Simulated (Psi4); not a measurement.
# Vertical ionisation from total energies

System: thiooxirane (C2H4S), singlet, geometry from GFN2-xTB. Level: M06-2X/def2-SV(P) (Psi4 1.11). Sums are taken with unrounded values, so a last digit can differ.

Total energies at one geometry, open shells unrestricted:

| state | E (Eh) |
|---|---|
| charge +0, multiplicity 1 | -476.53341 |
| charge +1, multiplicity 2 | -476.19793 |
| charge +0, multiplicity 3 | -476.34872 |

Work out the vertical ionisation energy, the singlet-triplet gap.

IP = E(+1) - E(0) = 0.33548 Eh × 27.2114 eV/Eh = 9.13 eV. The triplet lies 0.18469 Eh = 5.03 eV above the singlet. All are values of this method in this basis, for the states on which the SCF converged; none is measured.
